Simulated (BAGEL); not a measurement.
# SiHClO (SMILES O[Si]Cl) at HF/6-31G(d) (density fitting with qzvpp-jkfit, spherical functions)

Aim: the energy change on altering one bond length of SiHClO at HF/6-31G* (density fitting with qzvpp-jkfit, spherical functions), from 2 runs. 

Program for the calculation: BAGEL 1.2.2.

19 further runs of the same task are left out: 1 that didn't finish, 18 set aside as unsound or not needed.

## Step 1: Starting point

The species is SiHClO (4 atoms), meant as a singlet with charge 0. As SMILES, `O[Si]Cl`. The shape is that of a PBE0-D4/def2-TZVP optimisation.

Bond lengths: O1–Si2 1.637 Å, Si2–Cl3 2.110 Å, O1–H4 0.963 Å. Angles: O1–Si2–Cl3 101.3°, Si2–O1–H4 120.4°.

## Step 2: The energy at HF/6-31G(d) (density fitting with qzvpp-jkfit, spherical functions)

input.json reads:

```json
{ "bagel" : [

{
  "title" : "molecule",
  "basis" : "6-31gs.json",
  "df_basis" : "qzvpp-jkfit",
  "angstrom" : true,
  "geometry" : [
    { "atom" : "O", "xyz" : [      -0.911800,       0.450200,      -0.308700 ] },
    { "atom" : "Si", "xyz" : [      -0.434200,      -0.789700,       0.647000 ] },
    { "atom" : "Cl", "xyz" : [       1.662300,      -0.701000,       0.421400 ] },
    { "atom" : "H", "xyz" : [      -0.260800,       0.980400,      -0.780000 ] }
  ]
},

{ "title" : "hf" },

{ "title" : "print", "file" : "orbitals.molden", "orbitals" : true }

]}
```

The basis set 6-31G* is read from a file made from the Basis Set Exchange's data (not shown).

The run is started by

```console
$ BAGEL_NUM_THREADS=1 BAGEL input.json > input.out
```

Standard output:

```text
* using 1 threads per process

  ===============================================================
  ===============================================================

  *** Geometry ***

  { "atom" : "O", "xyz" : [     -1.723052,      0.850755,     -0.583358 ] },
  { "atom" : "Si", "xyz" : [     -0.820519,     -1.492317,      1.222653 ] },
  { "atom" : "Cl", "xyz" : [      3.141292,     -1.324698,      0.796331 ] },
  { "atom" : "H", "xyz" : [     -0.492841,      1.852687,     -1.473986 ] },

  Number of auxiliary basis functions:      351

  Since a DF basis is specified, we compute 2- and 3-index integrals:
    o Being stored without compression. Storage requirement is 0.008 GB

  Number of basis functions:       52
  Number of electrons      :       40

    * METHOD: MOLECULE                             0.10

  *** RHF ***

  === Nuclear Repulsion ===
   131.4278282395

      * DIIS with orbital gradients will be used.

  === RHF iteration (6-31gs.json) ===
      0       -823.72561776          0.02700180           0.02
      1       -823.82626998          0.01944298           0.02
      2       -823.89897416          0.00154400           0.02
      3       -823.90019937          0.00050371           0.02
      4       -823.90036583          0.00013538           0.02
      5       -823.90038227          0.00003659           0.02
      6       -823.90038352          0.00000817           0.02
      7       -823.90038357          0.00000198           0.02
      8       -823.90038358          0.00000058           0.02
      9       -823.90038358          0.00000021           0.02
     10       -823.90038358          0.00000007           0.02
     11       -823.90038358          0.00000003           0.02
     12       -823.90038358          0.00000001           0.02
    * SCF iteration converged.

    * Permanent dipole moment:
           (    0.243883,    -0.321740,     0.238736) a.u.

    * METHOD: HF                                   0.34

    * METHOD: PRINT                                0.01

  ===============================================================
```

Wall time 0.58 s (1 thread of Arm Neoverse V1, shared host).

## Step 3: The distorted shape at the same level

job.json reads:

```json
{ "bagel" : [

{
  "title" : "molecule",
  "basis" : "6-31gs.json",
  "df_basis" : "qzvpp-jkfit",
  "angstrom" : true,
  "geometry" : [
    { "atom" : "O", "xyz" : [   -1.055074,    0.822154,   -0.595397 ] },
    { "atom" : "Si", "xyz" : [   -0.434200,   -0.789700,    0.647000 ] },
    { "atom" : "Cl", "xyz" : [    1.662300,   -0.701000,    0.421400 ] },
    { "atom" : "H", "xyz" : [   -0.404074,    1.352354,   -1.066697 ] }
  ]
},
{ "title" : "hf" },
{ "title" : "print", "file" : "orbitals.molden", "orbitals" : true }

]}
```

The basis set 6-31G* is read from a file made from the Basis Set Exchange's data (not shown).

The run is started by

```console
$ BAGEL_NUM_THREADS=1 BAGEL job.json > job.out
```

Standard output:

```text
* using 1 threads per process

  ===============================================================
  ===============================================================

  *** Geometry ***

  { "atom" : "O", "xyz" : [     -1.993801,      1.553646,     -1.125137 ] },
  { "atom" : "Si", "xyz" : [     -0.820519,     -1.492317,      1.222653 ] },
  { "atom" : "Cl", "xyz" : [      3.141292,     -1.324698,      0.796331 ] },
  { "atom" : "H", "xyz" : [     -0.763589,      2.555579,     -2.015765 ] },

  Number of auxiliary basis functions:      351

  Since a DF basis is specified, we compute 2- and 3-index integrals:
    o Being stored without compression. Storage requirement is 0.008 GB

  Number of basis functions:       52
  Number of electrons      :       40

    * METHOD: MOLECULE                             0.10

  *** RHF ***

  === Nuclear Repulsion ===
   119.3410850676

      * DIIS with orbital gradients will be used.

  === RHF iteration (6-31gs.json) ===
      0       -823.56133168          0.03152407           0.02
      1       -823.56386387          0.03528894           0.02
      2       -823.82306138          0.00238173           0.02
      3       -823.82639673          0.00095033           0.02
      4       -823.82716804          0.00042164           0.02
      5       -823.82736385          0.00017855           0.02
      6       -823.82740322          0.00005283           0.02
      7       -823.82740620          0.00001551           0.02
      8       -823.82740644          0.00000678           0.02
      9       -823.82740647          0.00000333           0.02
     10       -823.82740647          0.00000070           0.02
     11       -823.82740647          0.00000026           0.02
     12       -823.82740647          0.00000012           0.02
     13       -823.82740647          0.00000006           0.02
     14       -823.82740647          0.00000002           0.02
     15       -823.82740647          0.00000001           0.02
    * SCF iteration converged.

    * Permanent dipole moment:
           (   -0.197695,     0.553412,    -0.428065) a.u.

    * METHOD: HF                                   0.41

    * METHOD: PRINT                                0.01

  ===============================================================
```

Wall time 0.64 s (1 thread of Arm Neoverse V1, shared host).

## Step 4: Summary of results

Level: HF/6-31G* (density fitting with qzvpp-jkfit, spherical functions).

| quantity | value |
| --- | --- |
| first shape: total energy | -823.90038 Eh |
| first shape: dipole moment | 1.19 D |
| first shape: HOMO energy | -10.15 eV |
| first shape: LUMO energy | 1.14 eV |
| first shape: HOMO–LUMO gap | 11.30 eV |
| distorted shape: total energy | -823.82741 Eh |
| distorted shape: dipole moment | 1.85 D |
| distorted shape: HOMO energy | -10.82 eV |
| distorted shape: LUMO energy | 0.00 eV |
| distorted shape: HOMO–LUMO gap | 10.82 eV |
| energy change with the O1–Si2 bond stretched from 1.637 to 2.128 Å | 1.986 eV |

In words: With the O1–Si2 bond stretched from 1.637 to 2.128 Å the energy rises by 1.99 eV (46 kcal/mol). The first shape isn't relaxed at this level, so the change isn't measured from a minimum.
